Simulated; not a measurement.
**Redistribution: C4H8F2 + CClF3 → C3H5F3 + C2H3ClF2**

Gas-phase species: C4H8F2 `CC(F)C(C)F`, singlet; CClF3 `FC(F)(F)Cl`, singlet; C3H5F3 `CC(F)C(F)F`, singlet; C2H3ClF2 (1-chloro-1,1-difluoroethane) `CC(F)(F)Cl`, singlet. The partners trade CH3 for F; both sit on C, so the bond types are kept.

Shapes, held fixed at every level: PBE0-D4/def2-TZVP. Flexible molecules stand in one conformer, not always the lowest. Programs: an electronic-structure code. The zero-point and thermal change to 298 K, harmonic and unscaled (PBE0-D4/def2-TZVP), is +0.7 kJ/mol.

Estimate ΔH(298 K) of this reaction.

The highest level, CCSD(T)/CBS estimate, gives ΔH(298 K) = -8.8 kJ/mol; the levels span -9.6 to -0.5. The column of differences is taken from that level and isn't an error. No measured value is set beside it here. The CBS estimate extrapolates MP2 from def2-TZVPP and def2-QZVPP and adds CCSD(T) − MP2 in the triple-zeta set, cores frozen.

```tsv
level	kind	ΔH(298 K) (kJ/mol)	less CCSD(T)/CBS estimate
r2SCAN-D4/def2-TZVPP	meta-GGA	-6.2	+2.6
PBE0-D4/def2-TZVPP	global hybrid	-5.5	+3.3
r2SCAN0-D4/def2-TZVPP	global hybrid	-5.5	+3.3
wB97M-V/def2-TZVPP	range-separated hybrid	-6.5	+2.3
B2PLYP/def2-TZVPP	double hybrid	-9.6	-0.8
CCSD(T)/def2-SVP	coupled cluster or CI	-0.5	+8.3
CCSD/def2-TZVPP	coupled cluster or CI	-7.6	+1.2
CCSD(T)/CBS estimate	coupled cluster or CI	-8.8	0.0
```

Time and hardware: 36 timed runs behind this (inputs of 5 to 14 atoms) needed 1 s to 12 min of wall time each (median 6.5 s), on 2 to 4 threads of various AMD EPYC, Arm Neoverse and Intel Xeon processors (where recorded). Some hosts were shared, so the times are rough. The program was a development build.
